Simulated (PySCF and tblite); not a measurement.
The numbers below are computed, except where a source is named.
C3H7F, numbered as in [CH3:1][CH2:2][CH2:3][F:4]. The same 2 conformers on PBE0-D3(BJ)/def2-SVP geometries, with only the solvent of the single-point energies changed (functional PBE0, basis set def2-TZVP, D3(BJ) where defined; PySCF).

Torsions listed: C1–C2–C3–F4. Of a mirror pair one member is shown.

```json
{"conformer": "1", "shape": "60°", "symmetry": "C1 (pair)", "dipole D": "1.74"}
{"conformer": "2", "shape": "179°", "symmetry": "Cs", "dipole D": "1.84"}
```

Energies (kcal/mol) above conformer 1 and its weight at 298.15 K (thermal terms from GFN2-xTB):

| solvent | E(2) − E(1) | weight of 1 (%) | dipole of 1 (D) | of 2 |
| --- | --- | --- | --- | --- |
| gas phase | 0.20 | 72 | 1.74 | 1.84 |
| cyclohexane | 0.14 | 70 | 1.92 | 2.00 |
| chloroform | 0.11 | 69 | 2.07 | 2.12 |
| acetone | ? | ? | ? | ? |
| water | 0.10 | 69 | 2.22 | 2.24 |

**Question.** What does acetone give?

**Answer.** E(2) − E(1) = 0.10 kcal/mol, weight of conformer 1 69 %, dipoles 2.19 and 2.21 D.

**Question.** How much does the choice of solvent matter?

**Answer.** The widest range is that of E(2) − E(1), which runs from 0.10 (water) to 0.20 kcal/mol (gas phase), a spread of 0.10, against RT = 0.59.

Cost: 5 timed runs behind this (inputs of 11 atoms) took 17 s of wall time each, on one thread of Arm Neoverse V2. The hosts were shared with other jobs, which can slow a run.
